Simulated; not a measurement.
Born–Oppenheimer molecular dynamics of AlH4PSi (7 atoms, charge 0, multiplicity 1). It starts at the highest image of a converged band. Of that band: Beside the main top the profile has a ripple of under 15 meV (maxima at images 2, 4), which may be a very shallow well or noise. A vibrational analysis at the climbing image gives one clearly imaginary mode, 735i cm⁻¹: a first-order saddle point.

Computed with an electronic-structure code, UKS B3LYP-D4/def2-SVP.

```json
{
 "ensemble": "NVE (velocity Verlet)",
 "time step": "0.5 fs",
 "steps asked": "200",
 "starting velocities drawn for": "100 K",
 "seed": "4249"
}
```

First frame:

```xyz
7
Properties=species:S:1:pos:R:3
Al -1.102 -0.448 -0.523
Si 0.170 1.536 -0.015
P 0.817 -1.163 0.539
H -2.435 -1.079 -1.068
H 1.462 0.678 0.328
H -0.350 1.654 1.413
H 1.500 -1.246 -0.721
```

Question: How far do the bonds stretch over the last three quarters of this one trajectory? (Pairs bonded in most of those frames.)

Answer: 
```csv
bond,mean (Å),spread (Å),shortest,longest
Al1–Si2,2.326,0.045,2.26,2.39
Al1–P3,2.544,0.075,2.35,2.61
Al1–H4,1.590,0.010,1.57,1.61
Si2–H6,1.594,0.039,1.55,1.69
P3–H5,1.452,0.078,1.33,1.59
P3–H7,1.429,0.024,1.39,1.46
```

Mean temperature of the second half: 272 K. The conserved energy stayed within 0.13 meV per atom of its start (net change 0.035 meV per atom), so the integration is sound. The kinetic energy rose, since the run started high on the potential surface and went downhill. A run of 0.1 ps of so small a system gives no equilibrium averages. The orbitals were unrestricted but ended closed-shell.

Time of the run: 5.4 min on 2 threads of Intel(R) Xeon(R) Platinum 8488C (Sapphire Rapids) (shared host), peak memory 0.22 GiB.
